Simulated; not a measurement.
Relaxation of formaldehyde (intended: SMILES C=O; all coordinates scaled by 1.25). Method: Hartree-Fock/def2-TZVP, restricted.

Input:
```yaml
crystal:
  periodic: [false, false, false]
  atoms:
    - { symbol: C, position_ang: [0.0005, -0.0016, -0.0005] }
    - { symbol: O, position_ang: [1.4595, -0.307, 0.007] }
    - { symbol: H, position_ang: [-0.9706, -0.9792, -0.0134] }
    - { symbol: H, position_ang: [-0.4894, 1.2879, 0.0069] }
basis:
  gaussian: { orbitals: def2-TZVP }
hamiltonian:
  xc: hf
magnetization:
  spin_polarized: false
relax:
  f_tol: 0.004
  max_steps: 150
  escape_saddle: false
```

Output:

```
[...]
integrals: 0.01 GiB planned
503 factors; their error is unknown
mean field: 0.09 GiB planned
mean field evaluation 1: about -3090.7549 eV, gradient 4.3e1 eV
mean field evaluation 2: about -3088.6140 eV, gradient 5.8e1 eV
mean field evaluation 4: about -3094.9808 eV, gradient 8.6e-1 eV
mean field evaluation 8: about -3094.9863 eV, gradient 1.3e-1 eV
mean field evaluation 16: about -3090.7884 eV, gradient 4.3e1 eV
mean field -3095.01783751 eV, -113.7398076501 hartree, gradient 1.9e-5 eV, S^2 0.000000; 0 other end points of the search recorded, 0 dependent functions left out
the calculation of the forces begins
reference -3095.01783751 eV, -113.7398076501 hartree; 8, 8 occupied and 66, 66 virtual orbitals, 503 factors
relax step   1: F+E_penalty+E_count = -3095.01783751 eV  Δ(F+E_penalty+E_count) = +0.000e0 eV  max|allowed force component| = 1.278e1 eV/Å  Δτ_max = 0.0000 Å  (42 SCF iters, accepted)
these checks for a lower state are left out or cut short: starts, cluster_reference, orbital_swaps, neighbouring_geometries, increment
integrals: 0.01 GiB planned
503 factors; their error is unknown
mean field: 0.09 GiB planned
mean field -3098.75390164 eV, -113.8771054743 hartree, gradient 2.2e-5 eV, S^2 0.000000; 0 other end points of the search recorded, 0 dependent functions left out
the calculation of the forces begins
reference -3098.75390164 eV, -113.8771054743 hartree; 8, 8 occupied and 66, 66 virtual orbitals, 503 factors
relax step   2: F+E_penalty+E_count = -3098.75390164 eV  Δ(F+E_penalty+E_count) = -3.736e0 eV  max|allowed force component| = 8.687e0 eV/Å  Δτ_max = 0.1948 Å  (38 SCF iters, accepted)
these checks for a lower state are left out or cut short: starts, cluster_reference, orbital_swaps, neighbouring_geometries, increment
integrals: 0.01 GiB planned
503 factors; their error is unknown
mean field: 0.09 GiB planned
mean field evaluation 32: about -3098.9852 eV, gradient 5.6e-3 eV
mean field -3098.98515293 eV, -113.8856038025 hartree, gradient 9.6e-6 eV, S^2 0.000000; 0 other end points of the search recorded, 0 dependent functions left out
the calculation of the forces begins
reference -3098.98515293 eV, -113.8856038025 hartree; 8, 8 occupied and 66, 66 virtual orbitals, 503 factors
relax step   3: F+E_penalty+E_count = -3098.98515293 eV  Δ(F+E_penalty+E_count) = -2.313e-1 eV  max|allowed force component| = 1.683e1 eV/Å  Δτ_max = 0.1965 Å  (36 SCF iters, accepted)
these checks for a lower state are left out or cut short: starts, cluster_reference, orbital_swaps, neighbouring_geometries, increment
integrals: 0.01 GiB planned
503 factors; their error is unknown
mean field: 0.09 GiB planned
mean field -3099.84823295 eV, -113.9173214084 hartree, gradient 2.5e-5 eV, S^2 0.000000; 0 other end points of the search recorded, 0 dependent functions left out
the calculation of the forces begins
reference -3099.84823295 eV, -113.9173214084 hartree; 8, 8 occupied and 66, 66 virtual orbitals, 503 factors
relax step   4: F+E_penalty+E_count = -3099.84823295 eV  Δ(F+E_penalty+E_count) = -8.631e-1 eV  max|allowed force component| = 1.270e0 eV/Å  Δτ_max = 0.0904 Å  (36 SCF iters, accepted)
these checks for a lower state are left out or cut short: starts, cluster_reference, orbital_swaps, neighbouring_geometries, increment
integrals: 0.01 GiB planned
503 factors; their error is unknown
mean field: 0.09 GiB planned
mean field -3099.86481347 eV, -113.9179307310 hartree, gradient 2.6e-5 eV, S^2 0.000000; 0 other end points of the search recorded, 0 dependent functions left out
the calculation of the forces begins
reference -3099.86481347 eV, -113.9179307310 hartree; 8, 8 occupied and 66, 66 virtual orbitals, 503 factors
relax step   5: F+E_penalty+E_count = -3099.86481347 eV  Δ(F+E_penalty+E_count) = -1.658e-2 eV  max|allowed force component| = 1.333e-1 eV/Å  Δτ_max = 0.0162 Å  (30 SCF iters, accepted)
these checks for a lower state are left out or cut short: starts, cluster_reference, orbital_swaps, neighbouring_geometries, increment
integrals: 0.01 GiB planned
503 factors; their error is unknown
mean field: 0.09 GiB planned
mean field -3099.86492858 eV, -113.9179349613 hartree, gradient 2.5e-5 eV, S^2 0.000000; 0 other end points of the search recorded, 0 dependent functions left out
the calculation of the forces begins
reference -3099.86492858 eV, -113.9179349613 hartree; 8, 8 occupied and 66, 66 virtual orbitals, 503 factors
relax step   6: F+E_penalty+E_count = -3099.86492858 eV  Δ(F+E_penalty+E_count) = -1.151e-4 eV  max|allowed force component| = 3.539e-2 eV/Å  Δτ_max = 0.0016 Å  (31 SCF iters, accepted)
these checks for a lower state are left out or cut short: starts, cluster_reference, orbital_swaps, neighbouring_geometries, increment
integrals: 0.01 GiB planned
503 factors; their error is unknown
mean field: 0.09 GiB planned
mean field -3099.86503674 eV, -113.9179389362 hartree, gradient 2.5e-5 eV, S^2 0.000000; 0 other end points of the search recorded, 0 dependent functions left out
the calculation of the forces begins
reference -3099.86503674 eV, -113.9179389362 hartree; 8, 8 occupied and 66, 66 virtual orbitals, 503 factors
relax step   7: F+E_penalty+E_count = -3099.86503674 eV  Δ(F+E_penalty+E_count) = -1.082e-4 eV  max|allowed force component| = 1.333e-2 eV/Å  Δτ_max = 0.0024 Å  (31 SCF iters, accepted)
these checks for a lower state are left out or cut short: starts, cluster_reference, orbital_swaps, neighbouring_geometries, increment
integrals: 0.01 GiB planned
503 factors; their error is unknown
mean field: 0.09 GiB planned
mean field evaluation 64: about -3099.8650 eV, gradient 2.5e-5 eV
mean field -3099.86503764 eV, -113.9179389691 hartree, gradient 2.5e-5 eV, S^2 0.000000; 0 other end points of the search recorded, 0 dependent functions left out
the calculation of the forces begins
reference -3099.86503764 eV, -113.9179389691 hartree; 8, 8 occupied and 66, 66 virtual orbitals, 503 factors
relax step   8: F+E_penalty+E_count = -3099.86503764 eV  Δ(F+E_penalty+E_count) = -8.945e-7 eV  max|allowed force component| = 1.393e-4 eV/Å  Δτ_max = 0.0001 Å  (31 SCF iters, accepted)
integrals: 0.01 GiB planned
503 factors; their error is unknown
mean field: 0.09 GiB planned
mean field -3099.86503764 eV, -113.9179389691 hartree, gradient 2.5e-5 eV, S^2 0.000000; 1 other end points of the search recorded, 0 dependent functions left out
the calculation of the forces begins
reference -3099.86503764 eV, -113.9179389691 hartree; 8, 8 occupied and 66, 66 virtual orbitals, 503 factors
Total energy: -3099.86503764 eV, -113.9179389691 hartree
Atom 0 at    -0.004397     0.000955    -0.000019 Å, force     0.000139    -0.000047     0.000013 eV/Å
Atom 1 at     1.147474    -0.242574     0.004828 Å, force    -0.000080     0.000022    -0.000005 eV/Å
Atom 2 at    -0.763334    -0.786480    -0.010526 Å, force    -0.000037    -0.000027    -0.000005 eV/Å
Atom 3 at    -0.379743     1.028200     0.005717 Å, force    -0.000022     0.000052    -0.000004 eV/Å
Dipole moment:    -0.545724     0.115377    -0.002296 e Å
```

Vibrations at the relaxed geometry, end of the output:

```
integrals: 0.01 GiB planned
503 factors; their error is unknown
mean field: 0.09 GiB planned
mean field evaluation 64: about -3099.8647 eV, gradient 5.2e-1 eV
mean field -3099.86500311 eV, -113.9179377002 hartree, gradient 2.0e-6 eV, S^2 0.000000; 0 other end points of the search recorded, 0 dependent functions left out
the calculation of the forces begins
reference -3099.86500311 eV, -113.9179377002 hartree; 8, 8 occupied and 66, 66 virtual orbitals, 503 factors
Total energy: -3099.86503764 eV, -113.9179389691 hartree
Atom 0 at    -0.004397     0.000955    -0.000019 Å, force     0.000135    -0.000029     0.000001 eV/Å
Atom 1 at     1.147474    -0.242574     0.004828 Å, force    -0.000074     0.000016    -0.000000 eV/Å
Atom 2 at    -0.763334    -0.786480    -0.010526 Å, force    -0.000039    -0.000032    -0.000000 eV/Å
Atom 3 at    -0.379743     1.028199     0.005717 Å, force    -0.000023     0.000045     0.000000 eV/Å
Dipole moment:    -0.545724     0.115377    -0.002296 e Å
Vibrations: 1337.80 1369.48 1651.07 1995.46 3086.35 3155.22 cm⁻¹, zero-point energy 0.780814 eV
```

Outcome: the intended bonds are there; minimum. Bonds are judged by distance (1.2 times the sum of covalent radii, 1.32 for bridging hydrogen, 1.5 where pieces are held stiffly; atoms across a flat four-ring of two O, N, S or halogen bridges, and doubly bridged s-block atoms, are not joined).
